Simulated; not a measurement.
Calculation: frozen-core CCSD(T)/cc-pVTZ // PBE0-D3(BJ)/def2-TZVP run with an electronic-structure code.

Input:
```yaml
crystal:
  periodic: [false, false, false]
  atoms:
    - { symbol: C, position_ang: [-1.868793, -0.648755, 0.244036] }
    - { symbol: C, position_ang: [-0.620426, -0.713821, -0.196445] }
    - { symbol: C, position_ang: [0.240071, 0.460508, -0.52364] }
    - { symbol: C, position_ang: [1.512492, 0.501518, 0.315058] }
    - { symbol: H, position_ang: [-2.439762, -1.541427, 0.471689] }
    - { symbol: H, position_ang: [-2.366607, 0.305291, 0.390244] }
    - { symbol: H, position_ang: [-0.157278, -1.691719, -0.324925] }
    - { symbol: H, position_ang: [0.515201, 0.417884, -1.584677] }
    - { symbol: H, position_ang: [-0.333036, 1.382291, -0.385594] }
    - { symbol: H, position_ang: [1.275044, 0.586516, 1.377884] }
    - { symbol: H, position_ang: [2.140852, 1.350617, 0.03732] }
    - { symbol: H, position_ang: [2.102243, -0.408903, 0.17905] }
basis:
  gaussian: { orbitals: cc-pVTZ }
correlation:
  method: ccsd_t
```

Output:

```
Functional definition: HF
1298 factors; integrals over basis functions are off by at most 9.8e-4 eV
mean field evaluation 1: about -4246.3442 eV, gradient 3.3e1 eV
mean field evaluation 2: about -4246.3449 eV, gradient 3.3e1 eV
mean field evaluation 4: about -4249.3974 eV, gradient 3.4e0 eV
mean field evaluation 8: about -4249.4370 eV, gradient 1.3e-4 eV
mean field evaluation 16: about -4249.4394 eV, gradient 2.1e-1 eV
mean field -4249.43702575 eV, -156.1639303245 hartree, gradient 2.0e-6 eV, S^2 0.000000; 0 other end points of the search recorded, 0 dependent functions left out
4 core orbitals not correlated
reference -4249.43702575 eV, -156.1639303245 hartree; 12, 12 occupied and 216, 216 virtual orbitals, 1298 factors
second order -18.60301773 eV of doubles, -0.00000000 eV of singles
cycle   1  -19.24512095 eV  change   -6.4e-1 eV  update   8.5e-2
cycle   2  -19.72121506 eV  change   -4.8e-1 eV  update   2.6e-2
cycle   3  -19.79889294 eV  change   -7.8e-2 eV  update   1.1e-2
cycle   4  -19.79702709 eV  change    1.9e-3 eV  update   2.9e-3
cycle   5  -19.79775293 eV  change   -7.3e-4 eV  update   9.7e-4
cycle   6  -19.79785968 eV  change   -1.1e-4 eV  update   2.6e-4
cycle   7  -19.79781150 eV  change    4.8e-5 eV  update   7.0e-5
cycle   8  -19.79782026 eV  change   -8.8e-6 eV  update   2.9e-5
perturbative correction -0.81681526 eV, -0.0300174070 hartree
Total energy: -4270.05166126 eV, -156.9215042065 hartree
```

Cost: roughly 4 core-minutes.
